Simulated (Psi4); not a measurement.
# revPBE/def2-TZVP run of AlH2OF (SMILES [OH][AlH][F])

Aim: the vertical singlet–triplet gap of AlH2OF at revPBE/def2-TZVP, from 2 runs. 

Program for the calculation: Psi4 1.11.

## 1. Starting point

The species is AlH2OF (5 atoms), meant as a singlet with charge 0. SMILES: `[OH][AlH][F]`. Geometry: a GFN2-xTB relaxation, a rough one for these elements and not checked as a minimum. This is one conformer, not always the lowest.

Bond lengths: O1–Al2 1.635 Å, Al2–F3 1.650 Å, O1–H4 0.946 Å, Al2–H5 1.492 Å. Angles: O1–Al2–F3 123.4°, O1–Al2–H5 119.8°, F3–Al2–H5 116.9°, Al2–O1–H4 177.6°.

## 2. Energy and gradient at revPBE/def2-TZVP

Contents of input.json:

```json
{
 "schema_name": "qcschema_input",
 "schema_version": 1,
 "molecule": {
  "schema_name": "qcschema_molecule",
  "schema_version": 2,
  "symbols": ["O", "Al", "F", "H", "H"],
  "geometry": [-1.93077098, 0.61569167, -0.61845067, 0.89378377, -0.2628798, 0.27230953, 1.47168091, -2.96101186, 1.72354361, -3.53594214, 1.18801412, -1.16091545, 3.10122954, 1.42018587, -0.21648702],
  "molecular_charge": 0,
  "molecular_multiplicity": 1,
  "fix_symmetry": "c1",
  "fix_com": true,
  "fix_orientation": true
 },
 "driver": "gradient",
 "model": {
  "method": "revpbe",
  "basis": "def2-TZVP"
 },
 "keywords": {
  "puream": true,
  "e_convergence": 1e-09,
  "d_convergence": 1e-08,
  "scf_type": "pk",
  "dft_radial_points": 99,
  "dft_spherical_points": 590,
  "scf_properties": ["DIPOLE", "MULLIKEN_CHARGES", "MAYER_INDICES"]
 }
}
```

Command:

```sh
$ psi4 --qcschema input.json -n 1 --memory 1600MB
```

stdout:

```text
[...]
  Running in c1 symmetry.
[...]
  Nuclear repulsion =  100.879089164289994
[...]
  Multiplicity = 1
[...]
  Nalpha       = 16
  Nbeta        = 16
[...]
    Number of basis functions: 111
[...]
   @RKS iter   1:  -418.41899257711731   -2.68806e-01   9.45860e-03 DIIS/ADIIS
[...]
   @RKS iter  12:  -418.78945625321853   -2.04636e-12   1.81864e-09 DIIS
[...]
    Orbital Energies [Eh]
    ---------------------
    Doubly Occupied:
       1A    -55.389792     2A    -24.222918     3A    -18.753430
       4A     -3.940667     5A     -2.543191     6A     -2.535381
       7A     -2.534049     8A     -1.035938     9A     -0.899248
      10A     -0.496649    11A     -0.386275    12A     -0.343435
      13A     -0.341591    14A     -0.305278    15A     -0.291916
      16A     -0.276425
[...]
  @RKS Final Energy:  -418.78945625321853
   => Energetics <=
    Nuclear Repulsion Energy =            100.8790891642899936
    One-Electron Energy =                -783.1679594921488388
    Two-Electron Energy =                 301.9813654231945179
    DFT Exchange-Correlation Energy =     -38.4819513485542046
    Empirical Dispersion Energy =           0.0000000000000000
    VV10 Nonlocal Energy =                  0.0000000000000000
    Total Energy =                       -418.7894562532185319
[...]
 Multipole Moments:
 ------------------------------------------------------------------------------------
     Multipole            Electronic (a.u.)      Nuclear  (a.u.)        Total (a.u.)
 ------------------------------------------------------------------------------------
 L = 1.  Multiply by 2.5417464519 to convert [e a0] to [Debye]
 Dipole X            :         -9.5579118            8.9834368           -0.5744750
 Dipole Y            :         23.0725336          -22.5328108            0.5397229
 Dipole Z            :        -13.0929041           12.7269085           -0.3659955
 Magnitude           :                                                    0.8690656
[...]
  Mulliken Charges: (a.u.)
   Center  Symbol    Alpha    Beta     Spin     Total
       1     O     4.25682  4.25682  0.00000 -0.51363
       2    AL     6.19624  6.19624  0.00000  0.60751
       3     F     4.66152  4.66152  0.00000 -0.32303
       4     H     0.34933  0.34933  0.00000  0.30134
       5     H     0.53609  0.53609  0.00000 -0.07219
   Total alpha = 16.00000, Total beta = 16.00000, Total charge = -0.00000
  Mayer Bond Indices:
[...]
  -Total Gradient:
     Atom            X                  Y                   Z
    ------   -----------------  -----------------  -----------------
       1        0.011917857833    -0.002176066527     0.003028578755
       2        0.002375001643     0.007975071469    -0.003734857596
       3       -0.000061300706     0.011249948621    -0.005620718039
       4        0.007618136042    -0.001471317180     0.001964092002
       5       -0.021887957510    -0.015521110548     0.004326336586
[...]
```

The result, in JSON:

```text
{
 "driver": "gradient",
 "model": {
  "method": "revpbe",
  "basis": "def2-TZVP"
 },
 "success": true,
 "return_result": [0.011917857833357026, -0.0021760665272098634, 0.003028578754794023, 0.0023750016432180915, 0.00797507146861414, -0.003734857596048335, -6.130070595890269e-05, 0.011249948621414846, -0.005620718039384229, 0.007618136042201018, -0.0014713171799113078, 0.0019640920019388247, -0.021887957509672845, -0.015521110548009656, 0.004326336586171545],
 "properties": {
  "calcinfo_nbasis": 111,
  "calcinfo_nmo": 111,
  "calcinfo_nalpha": 16,
  "calcinfo_nbeta": 16,
  "calcinfo_natom": 5,
  "nuclear_repulsion_energy": 100.87908916429,
  "return_energy": -418.78945625321853,
  "return_gradient": [0.011917857833357026, -0.0021760665272098634, 0.003028578754794023, 0.0023750016432180915, 0.00797507146861414, -0.003734857596048335, -6.130070595890269e-05, 0.011249948621414846, -0.005620718039384229, 0.007618136042201018, -0.0014713171799113078, 0.0019640920019388247, -0.021887957509672845, -0.015521110548009656, 0.004326336586171545],
  "scf_one_electron_energy": -783.1679594921488,
  "scf_two_electron_energy": 301.9813654231945,
  "scf_xc_energy": -38.481951348554205,
  "scf_dipole_moment": [-0.5744750276351027, 0.5397228542261878, -0.36599553966306964],
  "scf_total_energy": -418.78945625321853,
  "scf_total_gradient": [0.011917857833357026, -0.0021760665272098634, 0.003028578754794023, 0.0023750016432180915, 0.00797507146861414, -0.003734857596048335, -6.130070595890269e-05, 0.011249948621414846, -0.005620718039384229, 0.007618136042201018, -0.0014713171799113078, 0.0019640920019388247, -0.021887957509672845, -0.015521110548009656, 0.004326336586171545],
  "scf_iterations": 12
 }
}
```

It took 15 s on 1 thread of Intel Xeon 6975P-C (Granite Rapids), shared host; peak memory 0.64 GiB.

## 3. The triplet: the energy at U-revPBE/def2-TZVP

Contents of run.py:

```python
import psi4

psi4.set_memory(1600000000)
psi4.set_num_threads(1)
psi4.core.set_output_file('output.dat', False)

m = psi4.geometry("""
0 3
O
Al 1 1.634759
F 2 1.649808 1 123.35483
H 1 0.946384 3 153.94979 2 -179.96454
H 2 1.491534 1 119.75182 3 -179.81121
symmetry c1
no_reorient
no_com
""")

options = {'basis': 'def2-TZVP', 'reference': 'uks', 'puream': True, 'e_convergence': 1e-09, 'd_convergence': 1e-08, 'scf_type': 'pk', 'dft_radial_points': 99, 'dft_spherical_points': 590, 'maxiter': 200}
psi4.set_options(options)

e = psi4.energy('REVPBE')
print(f'total energy {e:.8f} hartree = {e * 27.211386:.5f} eV')
```

Command:

```sh
$ python run.py
```

output.dat:

```text
[...]
  Running in c1 symmetry.
[...]
  Nuclear repulsion =  100.879098286272679
[...]
  Multiplicity = 3
[...]
  Nalpha       = 17
  Nbeta        = 15
[...]
    Number of basis functions: 111
[...]
   @UKS iter   1:  -418.10712679576966    4.30602e-02   9.73823e-03 ADIIS/DIIS
[...]
   @UKS iter  22:  -418.55240032599647   -2.67164e-12   9.98667e-09 DIIS
[...]
   @S^2 Observed:                2.002854521E+00
[...]
    Orbital Energies [Eh]
    ---------------------
    Alpha Occupied:
       1A    -55.403972     2A    -24.242044     3A    -18.830116
       4A     -3.957726     5A     -2.555964     6A     -2.555050
       7A     -2.553167     8A     -1.053861     9A     -0.971531
      10A     -0.554679    11A     -0.428229    12A     -0.393468
      13A     -0.363802    14A     -0.357478    15A     -0.347670
      16A     -0.343599    17A     -0.078287
    Alpha Virtual:
      18A     -0.069171    19A     -0.006848    20A      0.027940
      21A      0.064988    22A      0.101110    23A      0.128537
      24A      0.168847    25A      0.170670    26A      0.186566
[...]
  @UKS Final Energy:  -418.55240032599647
   => Energetics <=
    Nuclear Repulsion Energy =            100.8790982862726793
    One-Electron Energy =                -781.9831685189537893
    Two-Electron Energy =                 300.9372803033680270
    DFT Exchange-Correlation Energy =     -38.3856103966833473
    Empirical Dispersion Energy =           0.0000000000000000
    VV10 Nonlocal Energy =                  0.0000000000000000
    Total Energy =                       -418.5524003259964729
[...]
 Multipole Moments:
 ------------------------------------------------------------------------------------
     Multipole            Electronic (a.u.)      Nuclear  (a.u.)        Total (a.u.)
 ------------------------------------------------------------------------------------
 L = 1.  Multiply by 2.5417464519 to convert [e a0] to [Debye]
 Dipole X            :         -0.0105101           -0.0042405           -0.0147506
 Dipole Y            :         -2.0741639            2.5547872            0.4806233
 Dipole Z            :          1.3661214           -2.5871369           -1.2210154
 Magnitude           :                                                    1.3122862
[...]
```

The script printed:

```text
total energy -418.55240033 hartree = -11389.39093 eV
```

Run time: 23 s. Hardware: 1 thread of Intel Xeon 6975P-C (Granite Rapids), shared host; peak memory 0.63 GiB.

## 4. Results

Level: revPBE/def2-TZVP.

| quantity | value |
| --- | --- |
| singlet: total energy | -418.78946 Eh |
| singlet: dipole moment | 2.21 D |
| singlet: HOMO energy | -7.52 eV |
| singlet: LUMO energy | -0.90 eV |
| singlet: HOMO–LUMO gap | 6.63 eV |
| singlet: largest force on an atom | 1.398 eV/Å |
| triplet: total energy | -418.55240 Eh |
| triplet: dipole moment | 3.34 D |
| triplet: HOMO energy (highest over α and β) | -2.13 eV |
| triplet: ⟨S²⟩ | 2.003 |
| vertical energy of the triplet above the singlet | 6.451 eV |

At this shape the triplet lies 6.45 eV (622 kJ/mol) above the singlet. The largest force (singlet) is 1.40 eV/Å: the shape isn't a stationary point for this species at this level.
